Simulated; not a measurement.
We consider PbCl2 (Pnma, No. 62), described by PBE0 (plane waves, PAW).

The run printed, among other lines:

```
WARN output.stress: scf.exx.energy_threshold = 1e-6 eV is looser than the 1.2e-7 eV advised for a stress under a hybrid functional (1e-8 eV for each atom of …
Crystal: 12 atoms, lattice volume = 312.534 Å³
Basis set: ecut = 460 eV, 7019 PW (Γ), exchange–correlation on 64×108×128 points (8 copies of the dense FFT grid, shifted against one another)
Bands: 68, of which v1, the nominal top of the filled ones, is band 56 counted from 1 (55 counted from 0)
Symmetry: 8 space group operations
Space group: Pnma (ITA 62), of the structure as read, at distance tolerance 6.8e-5 Å
k-points: 36 of 96
Functional: x = pbe(κ = 0.804, μ = 0.2195149727645171), c = pbe(β = 0.06672455060314922), warm-up for x = 0.75 pbe(κ = 0.804, μ = 0.2195149727645171) + 0.25 exact, c = pbe(β = 0.06672455060314922)
SCF iter   1: F=—  HF=-56275.304741 eV  |F-HF|=—  |Δ(HF+E_count)|=         —  Δρ=1.03e-3  dr2=2.25e-3
SCF iter   2: F=-56275.308217 eV  HF=-56275.307876 eV  |F-HF|=3.41e-4  |Δ(HF+E_count)|=   3.14e-3  Δρ=4.02e-4  dr2=2.52e-4
Crystal: 12 atoms, lattice volume = 312.534 Å³
Initial density: handed on by an earlier stage of this run
Functional: x = 0.75 pbe(κ = 0.804, μ = 0.2195149727645171) + 0.25 exact, c = pbe(β = 0.06672455060314922)
  ...
Crystal: 12 atoms, lattice volume = 312.534 Å³
SCF iter   4: F=—  HF=-56284.767470 eV  |F-HF|=—  |Δ(HF+E_count)|=   1.68e-8  Δρ=1.18e-6  dr2=3.82e-9
SCF iter   5: F=-56284.767470 eV  HF=-56284.767470 eV  |F-HF|=5.82e-10  |Δ(HF+E_count)|=   9.67e-9  Δρ=7.72e-7  dr2=1.20e-9
SCF 3 converged in 5 iterations: F = -56284.767470 eV  dr2 = 1.20e-9
Free energy (F): -56284.767470 eV
Internal energy: -56284.767470 eV  (E = F + TS)
E sigma→0 (E₀):  -56284.767470 eV
Fermi energy:    6.341812 eV
--- Forces (eV/Å), atoms counted from 1 ---
  atom   1  Pb     0.00000000    -0.04887682    -0.11011345
  atom   2  Pb     0.00000000    -0.04887682     0.11011345
  atom   3  Pb    -0.00000000     0.04887682     0.11011345
  atom   4  Pb    -0.00000000     0.04887682    -0.11011345
  atom   5  Cl    -0.00000000     0.49899391     0.05089478
  atom   6  Cl    -0.00000000     0.49899391    -0.05089478
  atom   7  Cl     0.00000000    -0.49899391    -0.05089478
  atom   8  Cl     0.00000000    -0.49899391     0.05089478
  atom   9  Cl    -0.00000000     0.03220278     0.18557890
  atom  10  Cl    -0.00000000     0.03220278    -0.18557890
  atom  11  Cl     0.00000000    -0.03220278    -0.18557890
  atom  12  Cl     0.00000000    -0.03220278     0.18557890
--- Stress (GPa, compression-positive) ---
        0.791050      -0.000000       0.000000
       -0.000000       0.905691      -0.000000
        0.000000      -0.000000       0.710079
  P = ⅓ Tr σ = 0.8023 GPa (8.023 kbar)
```

Question: Write an input file that produces this run.

Answer: One answer among several that fit: 
Input:
```yaml
crystal:
  lattice:
    - [4.5342, 0.0, 0.0]
    - [0.0, 7.6204, 0.0]
    - [0.0, 0.0, 9.0452]
  atoms:
    - { symbol: Pb, position: [0.25, 0.7377, 0.5959] }
    - { symbol: Pb, position: [0.25, 0.2377, 0.9041] }
    - { symbol: Pb, position: [0.75, 0.2623, 0.4041] }
    - { symbol: Pb, position: [0.75, 0.7623, 0.0959] }
    - { symbol: Cl, position: [0.25, 0.625, 0.9217] }
    - { symbol: Cl, position: [0.25, 0.125, 0.5783] }
    - { symbol: Cl, position: [0.75, 0.375, 0.0783] }
    - { symbol: Cl, position: [0.75, 0.875, 0.4217] }
    - { symbol: Cl, position: [0.25, 0.5202, 0.337] }
    - { symbol: Cl, position: [0.25, 0.0202, 0.163] }
    - { symbol: Cl, position: [0.75, 0.4798, 0.663] }
    - { symbol: Cl, position: [0.75, 0.9798, 0.837] }
basis:
  ecutwfc: 460
  ecutrho_ratio: 4
  xc_grid: 2
kpoints:
  mp_grid: { grid: [6, 4, 4] }
  band_path: { path: [[0, 0, 0], [0.28125, 0.369792, 0.0]], npoints: 1 }
hamiltonian:
  xc: pbe0
  dispersion: none
  pseudopotentials: { kind: paw }
scf:
  occupations: { method: fermi_dirac, width: 0.01 }
  convergence: { dr2_threshold: 0.0000000012 }
output:
  forces: true
  stress: true
  eigenvalues: true
  write_bands: true
```

The PAW data were made under PBE.

Note: cell and atoms aren't relaxed at this level (largest force 0.50 eV/Å, pressure 0.8 GPa).
